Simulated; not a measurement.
```yaml
crystal:
  periodic: [false, false, false]
  atoms:
    - {symbol: C, position_ang: [-0.125735, 1.371019, -0.737142]}
    - {symbol: C, position_ang: [-0.202900, 0.090246, -0.506428]}
    - {symbol: C, position_ang: [0.324686, -0.576818, 0.721367]}
    - {symbol: F, position_ang: [-0.670305, -1.338210, 1.310593]}
    - {symbol: H, position_ang: [-0.389642, 2.069203, -1.516720]}
    - {symbol: H, position_ang: [-0.663619, -0.574489, -1.243899]}
    - {symbol: H, position_ang: [0.674594, 0.158750, 1.448354]}
    - {symbol: H, position_ang: [1.145120, -1.256801, 0.468176]}
basis:
  gaussian: {orbitals: 6-31G, point_charges: [{charge: 0.50, position_ang: [4.446, 0.629, 0.190]}]}
magnetization: {spin_polarized: true, initial_magnetization: 2}
hamiltonian: {xc: {name: wB97X}}
output: {forces: true}
```

```sh
$ dft run in.yaml --threads 2 --pin off --events-out ev --progress --plain --max-ram 32768MiB --backend cpu
```

It prints (some lines left out):

```
Error: a molecule whose nuclei and cores have a total charge of 31 cannot have a net charge of 0 together with 2 unpaired electrons
```

(1) Something in this input is off. What?

Results:

(1) The number of unpaired electrons doesn't fit the electron count. The program refused the input.
